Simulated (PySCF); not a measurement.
# C2H5NO (N-methylformamide): CCSD(T)/cc-pVDZ

What is the vertical ionisation energy of C2H5NO (N-methylformamide) at CCSD(T)/cc-pVDZ? 

The results are computed with PySCF 2.14.0.

3 further runs of the same task are left out: 3 set aside as unsound or not needed.

### 1 The molecule

C2H5NO: 9 atoms, total charge 0, spin state singlet. As SMILES, `CNC=O`. The shape is that of a PBE0-D4/def2-TZVP optimisation. This is one conformer, not always the lowest.

Bond lengths: C1–N2 1.441 Å, N2–C3 1.351 Å, C3–O4 1.209 Å, C1–H5 1.093 Å, C1–H6 1.093 Å, C1–H7 1.089 Å, N2–H8 1.005 Å, C3–H9 1.106 Å. Some angles: C1–N2–C3 122.9°, N2–C3–O4 125.5°, C1–N2–H8 119.4°, C3–N2–H8 117.6°, N2–C1–H5 111.3°, N2–C1–H6 111.3°, N2–C1–H7 107.5°, N2–C3–H9 112.0°, O4–C3–H9 122.5°, H5–C1–H6 108.9°.

### 2 A single-point energy at CCSD(T)/cc-pVDZ

Contents of job.py:

```python
# CNC=O
from pyscf import gto, cc

mol = gto.M(
    atom='''
C     -0.320000     0.595900    -0.882400
N     -0.338700    -0.404500     0.154300
C      0.657300    -0.546900     1.055200
O      1.660900     0.125800     1.103700
H     -0.361800     0.139400    -1.874400
H     -1.155500     1.292800    -0.777800
H      0.613100     1.148900    -0.787900
H     -1.123200    -1.028900     0.223800
H      0.456500    -1.368700     1.768300
''',
    basis='cc-pvdz',
    verbose=3,
    max_memory=1860,
)

mf = mol.RHF()
mf.conv_tol = 1e-10
mf.kernel()
if not mf.converged:
    mf = mf.newton().run(mf.mo_coeff, mf.mo_occ)

mycc = cc.CCSD(mf, frozen=4)
mycc.kernel()
e_t = mycc.ccsd_t()
e_final = mycc.e_tot + e_t
print('E(%s) = %.9f' % ('CCSD(T)', e_final))
```

Launch:

```sh
OMP_NUM_THREADS=1 python job.py
```

Output:

```text
converged SCF energy = -207.979799190963
E(CCSD) = -208.6352746165956  E_corr = -0.6554754256330355
CCSD(T) correction = -0.0203921692272664
E(CCSD(T)) = -208.655666786
```

Run time: 29 s. Hardware: 1 thread of Arm Neoverse V1, shared host; peak memory 0.39 GiB.

### 3 The doublet cation

Contents of input.py:

```python
from pyscf import gto, scf, cc

system = gto.M(
    atom=[
    ('C', (-0.320000, 0.595900, -0.882400)),
    ('N', (-0.338700, -0.404500, 0.154300)),
    ('C', (0.657300, -0.546900, 1.055200)),
    ('O', (1.660900, 0.125800, 1.103700)),
    ('H', (-0.361800, 0.139400, -1.874400)),
    ('H', (-1.155500, 1.292800, -0.777800)),
    ('H', (0.613100, 1.148900, -0.787900)),
    ('H', (-1.123200, -1.028900, 0.223800)),
    ('H', (0.456500, -1.368700, 1.768300)),
],
    verbose=3,
    basis='cc-pvdz',
    charge=1,
    spin=1,
    max_memory=1860,
)

hf = scf.UHF(system)
hf.conv_tol = 1e-10
hf.kernel()
if not hf.converged:
    hf = hf.newton().run(hf.mo_coeff, hf.mo_occ)

mycc = cc.CCSD(hf, frozen=4)
mycc.kernel()
e_t = mycc.ccsd_t()
e_tot = mycc.e_tot + e_t
print('E = %.10f Eh' % e_tot)
```

Launch:

```sh
OMP_NUM_THREADS=1 python input.py
```

Output:

```text
converged SCF energy = -207.673748991152  <S^2> = 0.98795953  2S+1 = 2.2252726
E(UCCSD) = -208.2892602366493  E_corr = -0.6155112454967999
UCCSD(T) correction = -0.0190245510931785
E = -208.3082847877 Eh
```

Run time: 3.1 min. Hardware: 1 thread of Arm Neoverse V1, shared host; peak memory 1.6 GiB.

### 4 Outcome

At CCSD(T)/cc-pVDZ, 4 core orbitals frozen:

| quantity | value |
| --- | --- |
| singlet C2H5NO: total energy | -208.65567 Eh |
| singlet C2H5NO: dipole moment (Hartree–Fock density) | 4.06 D |
| singlet C2H5NO: HOMO energy (Hartree–Fock orbitals) | -10.57 eV |
| singlet C2H5NO: LUMO energy (Hartree–Fock orbitals) | 4.69 eV |
| singlet C2H5NO: HOMO–LUMO gap (Hartree–Fock orbitals) | 15.26 eV |
| singlet C2H5NO: correlation energy (4 core orbitals frozen) | -675.9 mEh |
| singlet C2H5NO: (T) correction | -20.39 mEh |
| singlet C2H5NO: T1 diagnostic | 0.015 |
| doublet cation: total energy | -208.30828 Eh |
| doublet cation: HOMO energy (Hartree–Fock orbitals) (highest over α and β) | -19.34 eV |
| doublet cation: LUMO energy (Hartree–Fock orbitals) (lowest over α and β) | -6.28 eV |
| doublet cation: correlation energy (4 core orbitals frozen) | -634.5 mEh |
| doublet cation: (T) correction | -19.02 mEh |
| doublet cation: ⟨S²⟩ of the reference determinant | 0.988 |
| doublet cation: T1 diagnostic | 0.033 |
| vertical ionisation energy (to the doublet cation) | 9.453 eV |

**Reading.** Removing an electron at fixed nuclei costs 9.45 eV (218 kcal/mol). Mulliken charges (singlet C2H5NO) of the mean-field density run from -0.41 on O4 to +0.38 on C3; they depend strongly on the basis. The triples (singlet C2H5NO) make up 3.0 % of the correlation energy. ⟨S²⟩ (doublet cation) is 0.99 where a pure doublet has 0.75: the reference is spin-contaminated. The triples (doublet cation) make up 3.0 % of the correlation energy.
